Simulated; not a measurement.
One 64-atom cell of diamond-structure Si (2×2×2 k mesh) on different hardware, wall time of one geometry. Timed on an otherwise idle machine. Each time is one whole self-consistent calculation from the program's own starting density, with atoms slightly displaced so that no symmetry helps. Each time rests on 1 to 2 runs. Runs that were refused, crashed, met a hardware fault or gave a value with a known fault, GW or RPA on cards, and runs at one k point on several cards are not listed.

| level | 1 x GB200 with 34 host threads | 1 x GB300 with 34 host threads | 4 x GB200 with 72 host threads | 72 threads on Grace (Neoverse V2), one socket | 8 threads on AMD EPYC 9R45 | 94 threads on AMD EPYC 9R45 |
|---|---|---|---|---|---|---|
| HSE06 | 14.1 s | 38.2 s | 13.1 s | 106 s | 5.7 min | 70.2 s |
| PBE0 | 14.3 s | 38.3 s | 12.9 s | 108 s | 5.8 min | 70.3 s |

Cutoffs: HSE06 420 eV, PBE0 420 eV.

SCF iterations: HSE06 19/19/19/19/19/19, PBE0 20/20/20/20/20/20. Levels and machines are shown where every run ended and took over 10 s.

Small jobs can leave large machines partly idle; times within a tenth of each other aren't ordered.
